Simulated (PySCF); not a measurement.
Species: isoxazole, C3H3NO.
SMILES: `c1cnoc1`

The closed-shell ground state was solved at several levels (PySCF, density fitting, gas phase, non-relativistic). Isolated species at its GFN2-xTB geometry, gas phase.

```tsv
level	basis functions	HOMO (eV)	LUMO (eV)	gap (eV)	dipole (D)
B3LYP/pcJ-1	165	-7.64	-0.69	6.95	2.99
CAM-B3LYP/def2-SVPD	127	-9.24	0.56	9.80	3.06
PBE0/pcSseg-1	100	-7.89	-0.46	7.43	2.98
```

Task: Estimate the row for PBE0/def2-SVPD, a basis of 127 functions; the other rows only guide the guess.

Result: HOMO -7.91 eV, LUMO -0.57 eV, gap 7.34 eV, dipole 2.97 D.

Task: Over all these levels, which gives the widest orbital gap and which the narrowest?

Result: CAM-B3LYP/def2-SVPD (range-separated hybrid) has the widest, 9.80 eV, and B3LYP/pcJ-1 (global hybrid, 20 % exact exchange) the narrowest, 6.95 eV. Functional and basis both differ between the two, so the spread mixes both effects.

Task: How far do the dipole and the HOMO energy spread over the levels?

Result: The dipole runs from 2.97 to 3.06 D (mean 3.00 D) and the HOMO from -9.24 to -7.64 eV.

Wall times with 8 atoms in the input: PBE0/pcSseg-1 NMR shielding, 6.6 s; TDDFT PBE0/def2-SVPD, 8.3 s; TDDFT CAM-B3LYP/def2-SVPD, 10 s; B3LYP/pcJ-1 indirect spin-spin coupling, 16 s. They ran on one thread of Arm Neoverse V2 (where recorded). The times give a sense of scale, and aren't a controlled comparison. Some hosts were shared with other jobs.
